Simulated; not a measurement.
## Worked example: correlation energy of HSi–AsH, doublet

Geometry: that of the HSi–AsH, quartet, kept fixed.

```xyz
4

Si    0.0000   -0.1255    1.7465
As    0.0000    0.0508   -0.6765
H     0.0000    1.1822    2.4746
H     0.0000   -1.4642   -0.8530
```

Basis cc-pVDZ. Only valence electrons are correlated (noble-gas cores and the filled d shells of p-block atoms frozen), which leaves 11 electrons in 36 orbitals. R marks a restricted (for open shells ROHF) determinant. No spin–orbit coupling is included, and no scalar relativity.

Full CI isn't at hand for all of this; RCCSDTQ serves as the reference, and is uncertain by about the last step of the cluster series.

The cluster runs stand on a determinant 0.15 eV above the lowest RHF solution, chosen by trial CCSD; the correlation energy below is counted from it.

Runs differ by some tens of microhartree through their thresholds and, for an open shell, their frozen cores, so steps under 0.03 kcal/mol mean nothing.

| level | total energy (hartree) |
| --- | --- |
| RHF determinant under the cluster runs | -2524.181810 |
| RMP2 | -2524.377343 |
| RCCSD | -2524.412049 |
| RCCSD(T) | -2524.424583 |
| RCCSDT | -2524.426211 |
| RCCSDT(Q) | -2524.427364 |
| RCCSDTQ | -2524.427413 |

Question: What is the correlation energy at RCCSDTQ, and what share of it do RMP2 and RCCSDT recover?

Answer: E(corr) = -2524.427413 − (-2524.181810) = -0.245603 hartree = -6.683 eV. RMP2: -0.195533 / -0.245603 = 79.61 %. RCCSDT: -0.244401 / -0.245603 = 99.51 %.

Question: By how many kcal/mol does RCCSD(T) miss RCCSDTQ (1 hartree = 627.509 kcal/mol), and which steps make up the rest?

Answer: -2524.424583 − (-2524.427413) = 0.002830 hartree = 1.78 kcal/mol. Steps: RCCSDT − RCCSD(T) = -1.02, RCCSDT(Q) − RCCSDT = -0.72, RCCSDTQ − RCCSDT(Q) = -0.03 kcal/mol. With more than one leading determinant such errors change with state and geometry, and needn't cancel in differences.

Timing: 91 timed runs behind this (inputs of 4 atoms) needed 0.81 s to 2.4 min of wall time each (median 4.8 s), on 1 to 2 threads of AMD EPYC 7R13, plus one NVIDIA H100 GPU for 11 of the runs. Of these: CCSD(T)/cc-pVDZ (10 runs), 4.5 to 22 s each on one thread; CCSDT(Q)/cc-pVDZ (10 runs), 15 to 52 s each on one thread; CCSDTQ/cc-pVDZ (5 runs), 36 s to 2.4 min each on one NVIDIA H100 GPU, with 2 threads. Each time covers all that its run computed. The hosts and some GPUs were shared, and the program was a development build.
